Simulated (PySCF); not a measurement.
Compound: N-ethylacetamide, C4H9NO.
Z-matrix (Å and degrees, PBE0-D3(BJ)/def2-TZVP geometry), rows numbered from 1:
```
C 
C   1  1.5185
N   2  1.4457  1  113.17
C   3  1.3559  2  121.64  1   -81.96
C   4  1.5085  3  115.49  2   175.12
O   4  1.2158  3  122.39  2    -4.50
H   1  1.0929  2  111.10  3   -59.54
H   1  1.0909  2  110.10  3    60.80
H   1  1.0925  2  110.57  3  -179.56
H   2  1.0914  1  109.99  3  -119.81
H   2  1.0929  1  110.76  3   121.31
H   3  1.0042  2  119.06  1    89.03
H   5  1.0923  4  108.77  3  -102.75
H   5  1.0914  4  113.39  3    18.32
H   5  1.0892  4  108.67  3   140.29
```

Method: PBE0-D3(BJ)/def2-TZVP geometry optimisation, gas phase in PySCF.

Take the most abundant isotopes and a rigid rotor. The values belong to one conformer with, in the numbering `[CH3:1][CH2:2][NH:3][C:4]([CH3:5])=[O:6]`, C1–C2–N3–C4 -82°, C2–N3–C4–C5 175°.

(1) Give the principal moments of inertia and the rotational constants in GHz.

(2) Classify the top.

(3) Is it planar, by Δ = Ic − Ia − Ib?

(4) Where do the levels up to J = 3 lie, in cm⁻¹?

(5) Which lines would a microwave search look for?

(6) Estimate the classical rotational partition function at 10 K, 100 K and 500 K.

Results:

(1) Ia = 69.53, Ib = 229.60, Ic = 257.70 u·Å²; 505379 MHz·u·Å²/I gives 7268, 2201 and 1961 MHz, that is A = 7.2684, B = 2.2011, C = 1.9611 GHz.

(2) A near-prolate asymmetric top; Ray's κ = -0.910.

(3) Not planar: Δ = Ic − Ia − Ib = -41.44 u·Å². For a rigid frame Δ = −2 Σ m c², so Σ m c² = 20.72 u·Å² lies off the ab plane: 8.36 from hydrogen and 12.36 from heavier atoms. The atom farthest from that plane is 1.43 Å away.

(4) Above 0(0,0):
J = 1: 1(0,1) 0.1388, 1(1,1) 0.3079, 1(1,0) 0.3159
J = 2: 2(0,2) 0.4162, 2(1,2) 0.5775, 2(1,1) 0.6015, 2(2,1) 1.1086, 2(2,0) 1.1089
J = 3: 3(0,3) 0.8316, 3(1,3) 0.9819, 3(1,2) 1.0299, 3(2,2) 1.5251, 3(2,1) 1.5265, 3(3,1) 2.3904, 3(3,0) 2.3905
The levels of one J sum to (2J + 1)J(J + 1)(A + B + C)/3.

(5) The dipole components are |μa| = 0.69 D, |μb| = 3.65 D, |μc| = 0.34 D. Intensities carry the squares of the components, which stand as 0.04 : 1.00 : 0.01 (a : b : c). Some lines, for components of 0.1 D or more:

```
type  branch         J(Ka,Kc)    MHz  lower level (cm⁻¹)
   c       Q  1(1,1) ← 1(0,1)   5067               0.139
   b       Q  1(1,0) ← 1(0,1)   5307               0.139
   b       Q  2(1,1) ← 2(0,2)   5555               0.416
   a       R  2(1,2) ← 1(1,1)   8085               0.308
   a       R  2(0,2) ← 1(0,1)   8316               0.139
   a       R  2(1,1) ← 1(1,0)   8564               0.316
   b       R  1(1,1) ← 0(0,0)   9230               0.000
   c       Q  2(2,1) ← 2(1,1)  15202               0.602
   b       Q  2(2,1) ← 2(1,2)  15922               0.578
   b       R  2(2,1) ← 1(1,0)  23766               0.316
   b       R  2(2,0) ← 1(1,1)  24015               0.308
```

(6) Point group C1, symmetry number σ = 1; q = (√π/σ)·√((kT/h)³/(ABC)), k/h = 20836.6 MHz/K: 952 at 10 K, 30100 at 100 K, 336000 at 500 K.

Stationary, but not proved a minimum. Constants of a rigid frame at the computed geometry: no zero-point averaging, no centrifugal distortion. A rigid rotor knows nothing of internal rotation, which can split or shift real lines. Quadrupole hyperfine structure (14N) is left out.

The PBE0-D3(BJ)/def2-TZVP geometry optimisation behind this (15 atoms in its input) took 6.1 min on one thread of Arm Neoverse V1, with a peak memory of 1.2 GiB. The host was shared with other jobs.
